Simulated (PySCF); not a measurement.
Isomers of C3H6S, mass 74.019 u with the commonest isotopes. Method: PBE0-D3(BJ)/def2-SVP geometry optimisation, gas phase in PySCF 2.14.0. One conformer each, none proved a minimum here; rigid rotors.

Question: Order these by dipole moment, largest first.
A. `[CH2:1]=[CH:2][S:3][CH3:4]` with C1–C2–S3–C4 -179°
B. `CC(C)=S` (thioacetone)
C. `C1CSC1` (thietane)
D. `C[C@H]1CS1`

Answer: B (2.79 D), D (1.99 D), C (1.86 D), A (1.63 D).

Question: Order these by rotational constant B, smallest first.
A. `[SH:1][CH:2]1[CH2:3][CH2:4]1` with H–S1–C2–C3 -36°
B. thioacetone (`CC(C)=S`)
C. `[CH2:1]=[CH:2][S:3][CH3:4]` with C1–C2–S3–C4 -179°
D. thietane, `C1CSC1`

Answer: C (3468 MHz), A (3741 MHz), B (4941 MHz), D (6675 MHz).

Question: Order these by rotational constant C, largest first.
A. `[SH:1][CH:2]1[CH2:3][CH2:4]1` with H–S1–C2–C3 -36°
B. thioacetone (`CC(C)=S`)
C. thietane, `C1CSC1`
D. `C[C@H]1CS1`
E. `[CH2:1]=[CH:2][S:3][CH3:4]` with C1–C2–S3–C4 -179°

Answer: C (4458 MHz), D (3952 MHz), A (3512 MHz), B (3289 MHz), E (2979 MHz).

```json
{"SMILES": "CC(C)=S", "point group": "near C2v", "Ia (u·Å²)": "57.67", "Ib (u·Å²)": "102.28", "Ic (u·Å²)": "153.67", "κ": "-0.40", "μa (D)": "2.79", "μb (D)": "0.00", "μc (D)": "0.02"}
{"SMILES": "C[C@H]1CS1", "point group": "C1", "Ia (u·Å²)": "43.12", "Ib (u·Å²)": "103.85", "Ic (u·Å²)": "127.88", "κ": "-0.76", "μa (D)": "1.60", "μb (D)": "1.17", "μc (D)": "0.24"}
{"SMILES": "C=CSC", "point group": "Cs", "Ia (u·Å²)": "27.20", "Ib (u·Å²)": "145.73", "Ic (u·Å²)": "169.65", "κ": "-0.94", "μa (D)": "0.85", "μb (D)": "1.40", "μc (D)": "0.00"}
{"SMILES": "C1CSC1", "point group": "Cs", "Ia (u·Å²)": "49.66", "Ib (u·Å²)": "75.72", "Ic (u·Å²)": "113.35", "κ": "-0.22", "μa (D)": "1.85", "μb (D)": "0.00", "μc (D)": "0.19"}
{"SMILES": "SC1CC1", "point group": "Cs", "Ia (u·Å²)": "31.51", "Ib (u·Å²)": "135.10", "Ic (u·Å²)": "143.89", "κ": "-0.96", "μa (D)": "1.48", "μb (D)": "0.01", "μc (D)": "0.43"}
```

Cost: 5 timed runs behind this (PBE0-D3(BJ)/def2-SVP geometry optimisation; inputs of 10 atoms) took 9.2 to 28 s of wall time each (median 13 s), on one thread of Arm Neoverse N1 or Arm Neoverse V2 (where recorded). Some hosts were shared, so the times are rough.
